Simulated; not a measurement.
# ZrZn3: from a trial structure to a relaxed crystal

Level of theory: DFT PBE, scalar-relativistic, plane waves, PAW. Cutoff 420 eV, Γ-centred k mesh, Gaussian smearing, no spin polarisation in the final step.

This is the end of a relaxation of cell and atoms.

```
Zr Zn
1.0
     0.00000    3.20340    3.20340
     3.20340    0.00000    3.20340
     3.20340    3.20340    0.00000
Zr Zn
1 3
Direct
  0.00000 0.00000 0.00000
  0.50000 0.50000 0.50000
  0.75000 0.75000 0.75000
  0.25000 0.25000 0.25000
```

The zero of energy is the elements' standard structures at the same level; no fitted shifts are applied.

Task: What space group does it have?

Result: Fm-3m (No. 225). Conventional cell: a = 6.407 Å. Zr is coordinated by 8 Zn at 2.77 Å and 6 Zn at 3.20 Å; Zn on Wyckoff site b (1 atom of the primitive cell) is coordinated by 8 Zn at 2.77 Å and 6 Zr at 3.20 Å; Zn on Wyckoff site c (2 atoms of the primitive cell) has 4 Zr at 2.77 Å, 4 Zn at 2.77 Å and 6 Zn at 3.20 Å.

Task: What is its formation energy per atom?

Result: -0.15 eV/atom.

Task: Is it a metal?

Result: Yes, bands cross the Fermi level on the 14×14×14 mesh.

The final run used a 14×14×14 mesh on its 4-atom cell and 0.10 eV smearing. For metals, differences of a few meV/atom aren't resolved. The cell came from a trial start, so ZrZn3 may not exist in this structure.

Cost: 3 runs of about 4.1 core-minutes in all, on Arm Neoverse V1 (shared hosts).